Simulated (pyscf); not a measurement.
Routes from dichlorosilane (Cl–SiH₂–Cl) + H atom (H•)

Candidate steps break at most two bonds and form at most two. Each was searched with GFN2-xTB (tblite) first. Single points on ωB97X-D3(BJ)/def2-SVP structures (PySCF, gas phase). MP2 and CC: frozen core, UHF for open shells. ΔMP2 is the change of the MP2 total energy from the triple- to the quadruple-zeta basis. Energies: CCSD(T)/def2-TZVPP + ΔMP2(QZVPP), eV, from the separated reactants, doublet surface.

```tsv
products	type	ΔE‡	ΔE	ΔG‡ 298 K	ΔG‡ 900 K	ν‡ (cm⁻¹)
Cl–SiH₂–Cl + H•	substitution at Si	0.59	0.00	0.91	1.57	435i
•H₂Si–Cl + HCl	concerted two-bond exchange (H–Si, Cl–Si broken, H–Si, Cl–H formed)	0.80	+0.23	1.12	1.71	289i
•H₂Si–Cl + HCl	atom transfer (Cl–Si broken, Cl–H formed)	0.81	+0.23	1.15	1.77	311i
```

Under all of these lies the exit to Cl–SiH•–Cl + H₂ (barrier +0.21 eV at ωB97M-D3(BJ)). Plain bond fissions and candidates not yet searched are not listed, and one of them may be faster. Each barrier is that of the saddle found; lower ones may exist. The CCSD(T) − MP2 part came from the unnamed code, without density fitting, on the same reference.
